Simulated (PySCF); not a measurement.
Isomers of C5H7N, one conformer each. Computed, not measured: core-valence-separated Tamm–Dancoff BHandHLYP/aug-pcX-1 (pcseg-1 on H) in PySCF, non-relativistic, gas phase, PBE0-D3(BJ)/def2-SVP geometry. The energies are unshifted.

P. `C=CC(=C)N=C`
Q. `C=N[C@H]1CC1=C`
R. `C=C[C@@H](C)C#N`
S. `Cc1ccc[nH]1`
T. `C#C/C=C/CN`

Main lines, eV (oscillator strength):
1. C K: 282.7 (0.057), 282.8 (0.064), 282.9 (0.061), 285.3 (0.007), 285.8 (0.007); N K: 396.2 (0.063), 400.9 (0.007)
2. C K: 282.5 (0.059), 282.8 (0.063), 284.0 (0.063), 284.1 (0.065), 285.9 (0.010); N K: 397.3 (0.063), 397.4 (0.063)
3. C K: 282.3 (0.063), 283.0 (0.043), 283.1 (0.060), 283.4 (0.038), 283.7 (0.095); N K: 399.2 (0.010), 399.9 (0.018), 400.3 (0.033), 401.5 (0.007), 401.9 (0.007)
4. C K: 282.2 (0.058), 282.3 (0.054), 282.7 (0.066), 282.7 (0.052), 283.6 (0.059); N K: 396.1 (0.059)
5. C K: 283.8 (0.050), 284.0 (0.062), 284.3 (0.061), 284.4 (0.067), 285.4 (0.012); N K: 400.1 (0.039), 400.6 (0.020), 403.0 (0.004)
Listed: the first five lines at most of each edge with a tenth or more of its strongest line's intensity; roots within 0.03 eV on the same or equivalent atoms are summed. Only the lowest roots were sought, and the top ones are left out.

Question: Which spectrum belongs to which isomer?

Answer: 1 = Q, 2 = R, 3 = T, 4 = P, 5 = S.
- P: first C line listed at 282.2 eV, hole on the terminal =CH2 carbon (1s→π*); first N line listed at 396.1 eV, hole on the imine nitrogen.
- Q: first C line listed at 282.7 eV, hole on the terminal =CH2 carbon (1s→π*); first N line listed at 396.2 eV, hole on the imine nitrogen.
- R: first C line listed at 282.5 eV, hole on the terminal =CH2 carbon (1s→π*); first N line listed at 397.3 eV, hole on the nitrile nitrogen (1s→π*).
- S: first C line listed at 283.8 eV, hole on the aromatic CH carbon (1s→π*); first N line listed at 400.1 eV, hole on the pyrrole-type nitrogen (1s→π*).
- T: first C line listed at 282.3 eV, hole on the alkene CH carbon (1s→π*); first N line listed at 399.2 eV, hole on the primary amine nitrogen.

Question: What are the ground-state energies of the isomers at BHandHLYP/aug-pcX-1 (pcseg-1 on H), relative to the lowest?

Answer: P 162.2, Q 254.2, R 75.4, S 0.0, T 228.1 kJ/mol (electronic energies on these geometries, no dispersion or zero-point terms).

Cost: 5 timed runs behind this (inputs of 13 atoms) took 11 to 47 s of wall time each (median 43 s), on one thread of AMD EPYC 9R14 (where recorded). Some hosts were shared with other jobs.
